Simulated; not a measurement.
Species: pyrazole, C3H4N2 (charge 0, singlet). SMILES: c1cn[nH]c1
Structure (B3LYP-D3(BJ)/def2-TZVP minimum search):
```xyz
9

C     -0.7384     0.9406    -0.0018
C     -1.0775    -0.4274     0.0514
N      0.0004    -1.2019     0.0361
N      1.0299    -0.3398    -0.0267
C      0.6375     0.9556    -0.0515
H     -1.3984     1.7901    -0.0037
H     -2.0566    -0.8757     0.0999
H      1.9675    -0.7000    -0.0494
H      1.3452     1.7654    -0.1011
```
Charge 0, spin multiplicity 1.

Wanted: enthalpy of formation at 298 K, in kcal/mol. Conventions: six Cartesian d functions in 6-31G* and its kin unless marked 5d; UHF or UKS for open shells; non-relativistic; no spin-orbit coupling; dispersion terms only where a functional's name holds one. Ab initio and DFT rows: single points at B3LYP-D3(BJ) geometries, with unscaled harmonic terms from B3LYP/6-31G* at its own minima, enthalpies of formation by atomisation with measured atoms.

```
species     coefficient  E at B3LYP/6-31G*, Eh  E at PBE0/def2-TZVPD, Eh  H(298 K) - E, kcal/mol
----------  -----------  ------------------------------  ---------------------------------  ----------------------
c1cn[nH]c1           +1                      -226.19840                         -226.02824                   47.74
C atom               -3                       -37.84628                          -37.80543                       -
H atom               -4                        -0.50027                           -0.50104                       -
N atom               -2                       -54.58449                          -54.54388                       -
```

The atoms take no thermal term, since their enthalpies of formation at 0 K are used: the result is the sum of coefficient times E, plus the molecule's thermal term, plus number times (enthalpy of formation minus H(298) - H(0)) over the atoms. Measured values of the atoms (G2/97 table in ASE), kcal/mol:

```json
[
 {"atom": "C", "number": "3", "enthalpy of formation of the gas at 0 K": "169.98", "H(298) - H(0) of the element's standard state": "0.25"},
 {"atom": "H", "number": "4", "enthalpy of formation of the gas at 0 K": "51.63", "H(298) - H(0) of the element's standard state": "1.01"},
 {"atom": "N", "number": "2", "enthalpy of formation of the gas at 0 K": "112.53", "H(298) - H(0) of the element's standard state": "1.04"}
]
```

Measured values: CRC Handbook, as tabulated in the package chemicals; they hold spin-orbit and core effects, anharmonicity. For c1cn[nH]c1 (enthalpy of formation at 298 K) the tabulated value and CCSD(T)/CBS(cc-pVQZ,cc-pV5Z) part by 3.6 kcal/mol: another conformer or state, missing terms or a fault of the table's entry are possible.  Value to compare with, the measured value: 42.9 kcal/mol. 1 Eh = 627.5095 kcal/mol.

### Question
Work the quantity out at each level, and compare with the measured value.

### Answer

- B3LYP/6-31G*: the sum of coefficient times E is -1.48950 Eh, or -934.68 kcal/mol; the thermal terms add 47.74; the atoms' measured terms add 934.65. Result: 47.7 kcal/mol. Its error against the measured value is 4.8 kcal/mol.
- PBE0/def2-TZVPD: the sum of coefficient times E is -1.52003 Eh, or -953.83 kcal/mol; the thermal terms add 47.74; the atoms' measured terms add 934.65. Result: 28.6 kcal/mol. Its error against the measured value is -14.3 kcal/mol.
